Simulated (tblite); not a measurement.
Compound: C5H12P (charge -1).
SMILES with atom numbers: `[CH3:1][C:2]([CH3:3])([CH3:4])[CH2:5][PH-:6]` (hydrogens: H7, H8, H9 on C1; H10, H11, H12 on C3; H13, H14, H15 on C4; H16, H17 on C5; H18 on P6)

The geometry is computed with GFN2-xTB (gas phase).

(1) Give the optimised bond lengths and angles.

Results:

(1) 
```json
{"bond": "C1–C2, C2–C3, C2–C4", "length (Å)": "1.529"}
{"bond": "C2–C5", "length (Å)": "1.537"}
{"bond": "C5–P6", "length (Å)": "1.872"}
{"bond": "C1–H7 and 8 like bonds", "length (Å)": "1.090"}
{"bond": "C5–H16, C5–H17", "length (Å)": "1.096"}
{"bond": "P6–H18", "length (Å)": "1.361"}
```

Bonds in one row agree within 0.01 Å and their mean is given. A selection of angles:
```json
{"angle": "C2–C1–H7", "degrees": "110.6"}
{"angle": "H7–C1–H8", "degrees": "108.1"}
{"angle": "C1–C2–C3", "degrees": "109.5"}
{"angle": "C1–C2–C5", "degrees": "109.1"}
{"angle": "C2–C3–H10", "degrees": "108.3"}
{"angle": "H10–C3–H12", "degrees": "109.3"}
{"angle": "C2–C4–H15", "degrees": "110.5"}
{"angle": "C2–C5–P6", "degrees": "117.4"}
{"angle": "C2–C5–H16", "degrees": "109.6"}
{"angle": "C2–C5–H17", "degrees": "108.4"}
{"angle": "P6–C5–H16", "degrees": "108.6"}
{"angle": "P6–C5–H17", "degrees": "105.1"}
{"angle": "H16–C5–H17", "degrees": "107.2"}
{"angle": "C5–P6–H18", "degrees": "94.3"}
```

Dihedral angles: C1–C2–C5–P6 180° (antiperiplanar). The mirror-image conformer, all signs reversed, is as good.

Of the pairs four or more bonds apart, P6···H14 is among the closest relative to their van der Waals radii: 2.73 Å, 91 % of the sum of Bondi's values. P6 (phosphorus bonded to C and H) is bent (angle 94.3°).

Its GFN2-xTB frequencies are all real (lowest 94 cm⁻¹). Torsions: C2–C5–P6–H 79°. 2 starts were optimised and ended at 0.00 and 1.06 kcal/mol (GFN2-xTB); the lowest of these is shown.
